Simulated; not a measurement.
Molecule: BH3, net charge 0, singlet state. 
Coordinates optimised at B3LYP-D3(BJ)/def2-TZVP:
SMILES: B
```xyz
4

B      0.0000     0.0000     0.0000
H     -1.1494    -0.1057    -0.2868
H      0.4289    -0.5640     0.9553
H      0.7205     0.6696    -0.6685
```
Charge 0, spin multiplicity 1.

Quantity: vertical triplet-singlet gap (E(triplet) - E(singlet); each state is the SCF solution reached for its spin; the molecule has degenerate orbitals, so one determinant may break the symmetry; for the triplet the Hartree-Fock reference is unstable and T1 is 0.016), in kcal/mol. Correlated levels leave the core frozen unless marked. Open shells are spin-unrestricted. Spin-orbit coupling is left out. No relativistic terms. 

| level | program | vertical triplet-singlet gap (kcal/mol) |
|---|---|---|
| RI-HF/def2-TZVPPD | unnamed code | 122.8 |
| r2SCAN/def2-TZVPD | unnamed code | 113.3 |
| B3LYP/def2-TZVPD | unnamed code | 121.4 |
| PBE0/def2-TZVPD | unnamed code | 117.5 |
| RI-MP2/aug-cc-pVTZ | unnamed code | 127.8 |
| CCSD/def2-SVPD | unnamed code | 126.3 |
| CCSD/def2-TZVPPD | unnamed code | 126.6 |
| CCSD/def2-QZVPPD | unnamed code | 126.9 |
| CCSD(T)/aug-cc-pVDZ | unnamed code | 125.0 |
